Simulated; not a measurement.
Basis-set extrapolation for `CC1N=C1N` (PBE0-D4/def2-TZVP geometry, frozen core, the Gaussian-basis code of the program). Multiplicity 1, RHF reference.

```csv
,def2-TZVPP,def2-QZVPP
HF,-226.019760,-226.030189
MP2 correlation,-0.902952,-0.962687
CCSD(T) correlation,-0.970627,not run
```

Energies in hartree. Use E(X) = E(∞) + A·exp(−7.88·√X) for Hartree–Fock and E(X) = E(∞) + B·X^(−2.97) for correlation, with X = 3 and 4, and add CCSD(T) minus MP2 of the smaller set to the MP2 limit.

Q: What is the CCSD(T) energy at the basis-set limit?

A: HF limit: -226.030189 + (-0.010429) × 0.13774 = -226.03163. MP2 limit: -0.962687 + (-0.059735) × 0.74074 = -1.00694. Higher-order term: -0.970627 − (-0.902952) = -0.06768. Total: -227.10625 hartree, 304.2 kJ/mol below CCSD(T)/def2-TZVPP.

Wall-clock times of runs on this molecule (11 atoms): PBE0-D4/def2-TZVPP single point, 3.4 s; CCSD(T)/def2-TZVPP single point, 1.7 min. They ran on 4 threads of Intel Xeon Platinum 8259CL. The hosts were shared, and the program was a development build.
